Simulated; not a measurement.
Subject: the cohesive energy of Hf (hcp, P6₃/mmc) (energy to part it into free atoms). Reaction: Hf (hcp) → Hf (atom). The value is per atom of the solid.

Hf (hcp, P6₃/mmc), 2 atoms in the cell, k-point mesh 24×24×12 on the run's own vectors.
```
CELL_PARAMETERS angstrom
      3.20427     0.00000     0.00000
     -1.60214     2.77498     0.00000
      0.00000     0.00000     5.07194
ATOMIC_POSITIONS crystal
  Hf 0.33333 0.66667 0.75000
  Hf 0.66667 0.33333 0.25000
```

An isolated Hf atom (triplet) in a box of 11 × 11 × 12 Å.

All numbers come from an electronic-structure code, plane waves with PAW, its PAW set soft_1, cutoff 420 eV. The structures are at rest with PBE. Neutral cells; Fermi-Dirac smearing of at most 0.10 eV in the solids, energies taken to zero width. A dispersion term (D3(BJ), or D4 for r2SCAN) was computed beside these levels and is taken off wherever the name lacks it. Nuclei at rest; no vibrational terms. Spin-orbit coupling is left out.

Problem. What value does PBE give?

Solution. 6.41 eV/atom, for Hf (hcp) → Hf (atom).
